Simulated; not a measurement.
**Molecular dynamics of H5N2**

input.yaml

```yaml
crystal:
  periodic: [false, false, false]
  atoms:
    - { symbol: H, position_ang: [-0.0802, 0.1034, -0.0066] }
    - { symbol: "N", position_ang: [0.179, 0.4058, -1.2838] }
    - { symbol: "N", position_ang: [-0.3459, -0.3072, 1.2391] }
    - { symbol: H, position_ang: [-0.6499, 0.0359, -1.7451] }
    - { symbol: H, position_ang: [0.9509, -0.2114, -1.5217] }
    - { symbol: H, position_ang: [-0.6116, 0.5545, 1.7071] }
    - { symbol: H, position_ang: [0.5577, -0.581, 1.6111] }
magnetization:
  spin_polarized: true
  initial_magnetization: 1
basis:
  gaussian: { orbitals: def2-SVP }
hamiltonian:
  xc: pbe0
  dispersion: d4
md:
  timestep: 0.5
  n_steps: 150
  ensemble: nve
  temperature: 600.0
  initial_velocities: maxwell_boltzmann
  seed: 643948
```

Command:

```bash
$ dft run input.yaml --threads 1 --pin off --max-ram 2048MiB --backend cpu --events-out ev --progress --plain --runs-dir out
```

It starts from a rough guess of a transition structure, not a stationary point.

Output, in part (step lines, the closing report, with atoms numbered from 0):

```
md step     0: t =     0.00 fs  T =   600.0 K  F+E_penalty+E_count = -3052.81212693 eV  E_kin = 0.387780 eV  conserved = -3052.42434693 eV  (29 SCF iters)
md step     1: t =     0.50 fs  T =   618.0 K  F+E_penalty+E_count = -3052.82376962 eV  E_kin = 0.399419 eV  conserved = -3052.42435013 eV  (37 SCF iters)
md step     2: t =     1.00 fs  T =   628.0 K  F+E_penalty+E_count = -3052.83008888 eV  E_kin = 0.405890 eV  conserved = -3052.42419899 eV  (37 SCF iters)
md step     3: t =     1.50 fs  T =   633.5 K  F+E_penalty+E_count = -3052.83341106 eV  E_kin = 0.409405 eV  conserved = -3052.42400642 eV  (36 SCF iters)
md step     4: t =     2.00 fs  T =   638.9 K  F+E_penalty+E_count = -3052.83681537 eV  E_kin = 0.412941 eV  conserved = -3052.42387405 eV  (37 SCF iters)
md step     5: t =     2.50 fs  T =   647.9 K  F+E_penalty+E_count = -3052.84258987 eV  E_kin = 0.418754 eV  conserved = -3052.42383628 eV  (35 SCF iters)
md step     6: t =     3.00 fs  T =   661.9 K  F+E_penalty+E_count = -3052.85163870 eV  E_kin = 0.427771 eV  conserved = -3052.42386816 eV  (35 SCF iters)
md step     7: t =     3.50 fs  T =   680.6 K  F+E_penalty+E_count = -3052.86377852 eV  E_kin = 0.439852 eV  conserved = -3052.42392701 eV  (35 SCF iters)
[... lines left out ...]
Total energy: -3053.10761272 eV, -112.1996352969 hartree
Atom 0 at    -0.806852     0.189099    -1.597205 Å, force     2.034271     0.175220     0.499866 eV/Å
Atom 1 at     0.217484     0.442387    -1.499416 Å, force    -2.714562     1.083044    -1.644924 eV/Å
Atom 2 at    -0.339307    -0.303710     1.526399 Å, force     0.857052    -1.099879    -0.276548 eV/Å
Atom 3 at     0.816456    -0.231719    -1.106550 Å, force     0.531274    -0.827617     0.874255 eV/Å
Atom 4 at     0.309122     1.396275    -1.159351 Å, force     0.133954    -0.475321     0.301929 eV/Å
Atom 5 at     0.365240    -1.066461     1.293098 Å, force    -0.352588     0.986832     0.184753 eV/Å
Atom 6 at    -1.143451    -0.942695     1.618713 Å, force    -0.489402     0.157722     0.060670 eV/Å
Dipole moment:    -0.121800    -0.373355     0.128372 e Å
```

The steps, from the saved trajectory:

```
time (fs)  T (K)  potential energy less start (eV)  conserved less start (meV/atom)
        0    600                             0.000                             0.00
      2.5    648                            -0.030                             0.07
        5    756                            -0.100                             0.04
      7.5    946                            -0.224                            -0.05
       10    693                            -0.060                             0.01
     12.5    888                            -0.190                            -0.48
       15    785                            -0.119                             0.07
     17.5    627                            -0.016                             0.14
       20    798                            -0.127                             0.08
     22.5   1049                            -0.291                            -0.19
       25    937                            -0.217                             0.01
     27.5    799                            -0.129                            -0.02
       30    765                            -0.107                             0.05
     32.5    883                            -0.183                             0.00
       35    998                            -0.259                            -0.24
     37.5    824                            -0.144                             0.08
       40    906                            -0.199                            -0.16
     42.5    905                            -0.197                             0.09
       45   1052                            -0.293                            -0.13
     47.5    956                            -0.230                             0.02
       50    905                            -0.197                             0.05
     52.5   1153                            -0.359                            -0.21
       55   1217                            -0.398                             0.02
     57.5   1165                            -0.366                            -0.15
       60    852                            -0.162                             0.17
     62.5   1003                            -0.261                            -0.08
       65   1129                            -0.342                            -0.01
     67.5   1136                            -0.347                            -0.08
       70   1031                            -0.278                             0.11
     72.5   1092                            -0.319                            -0.10
       75   1056                            -0.295                            -0.08
```

All steps were run. The conserved energy stayed within 0.51 meV per atom of its start (net change -0.082 meV per atom), so the integration is sound. The kinetic energy rose, since the run started high on the potential surface and went downhill. It ends in pieces (H2N + H3N), so much of that is their flight and rotation, not heat. A run of 0.075 ps of so small a system gives no equilibrium averages.

The planned step would form H1–N3 and break H1–N2. These pairs go: H1–N3 1.34 → 3.20 Å, H1–N2 1.34 → 1.06 Å. In the last frame they stand as before the step (other bonds may differ from the relaxed reactants and products). It ends as H2N + H3N. Pairs count as bonded within 1.25 times the sum of covalent radii (0.12 Å more for H–H).

Last frame:

```xyz
7
Properties=species:S:1:pos:R:3
H -0.807 0.189 -1.597
N 0.217 0.442 -1.499
N -0.339 -0.304 1.526
H 0.817 -0.232 -1.107
H 0.309 1.396 -1.159
H 0.365 -1.067 1.293
H -1.143 -0.943 1.619
```

The run took 2.2 min on 1 thread of Intel(R) Xeon(R) 6975P-C (Granite Rapids), with other jobs on the host, peak memory 0.13 GiB.
